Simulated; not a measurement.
## Rock-salt YN

Method: PBE (PAW).

Numerical settings: plane-wave cutoff 520 eV, 24×24×24 k mesh, perturbation theory, scalar-relativistic PAW data made under PBE.

Cell: measured lattice: a = 4.877 Å, b = 4.877 Å, c = 4.877 Å, α = 90.00°, β = 90.00°, γ = 90.00°.

```json
{
 "zone-centre TO phonon frequency": "185 cm⁻¹"
}
```

Note: the cell isn't this level's own, so it is under some stress, which shifts stiffness and frequencies.
